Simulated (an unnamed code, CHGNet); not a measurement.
For Ti (P6/mmm, No. 191; start mp-72; another form than the element's usual one), the machine-learned potential CHGNet-r²SCAN (trained on r²SCAN data) gives:

lattice parameter a: 4.526 Å
c axis length: 2.893 Å

Task: What does PBEsol (unnamed code, PAW) give for the same quantities?

Result: 
- lattice constant a: 4.516 Å (drops by 0.2 %)
- lattice parameter c: 2.799 Å (drops by 3.2 %)

Changes are worked out from the printed values.

Unless a cell is named, each level is at its own relaxed cell (CHGNet-r²SCAN 17.11, PBEsol 16.48 Å³/atom).

Caveats: the relaxation could not lower the start's symmetry, so the cell can be a saddle point above a distorted one (CHGNet-r²SCAN, PBEsol). The unnamed code's density-functional and Hartree–Fock values are scalar-relativistic unless marked +SOC, with PAW data made under PBE.

A start named mp-… is a Materials Project structure, which can be a computed phase never made.
